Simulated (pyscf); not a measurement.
Thermochemistry of product channels of H₃C–Al(CH₃)–Cl (SMILES [CH3][Al]([CH3])[Cl]) + H• (SMILES [H]) on the doublet surface, in kcal/mol, from ωB97M-D3(BJ)/def2-TZVP energies (ideal gas, 1 atm, RRHO with modes under 100 cm⁻¹ raised to 100, one conformer, R ln 2 for chiral ones without a mode under 150 cm⁻¹, and also for the reactant H₃C–Al(CH₃)–Cl, whose methyl groups turn almost freely: its modes at 28i and 1 cm⁻¹ both count as 100). PySCF, gas phase, ωB97X-D3(BJ)/def2-SVP geometries.

| products | ΔE | ΔH(298 K) | ΔG(298 K) | ΔG(900 K) |
|---|---|---|---|---|
| •H₂C–Al(CH₃)–Cl (SMILES [CH2][Al]([CH3])[Cl]) + H₂ (SMILES [H][H]) | -3.1 | -4.3 | -5.3 | -7.7 |
| CH₄ (SMILES C) + [H₃C–Al–Cl]• (SMILES [CH3][Al][Cl]) | -24.7 | -20.1 | -22.1 | -23.8 |
| CH₃• (SMILES [CH3]) + H₃C–AlH–Cl (SMILES [CH3][AlH][Cl]) | -1.0 | -0.8 | -3.3 | -7.4 |
| [H₃C–CH₂–Al–Cl]• (SMILES C[CH2][Al][Cl]) + H₂ (SMILES [H][H]) | -4.4 | -2.7 | -2.7 | -1.8 |
| CH₂ (SMILES [CH2]) [triplet] + [H₃C–Al–Cl]• (SMILES [CH3][Al][Cl]) + H₂ (SMILES [H][H]) | +96.2 | +92.0 | +80.0 | +56.0 |

These are energies of the channels, which say nothing of barriers.
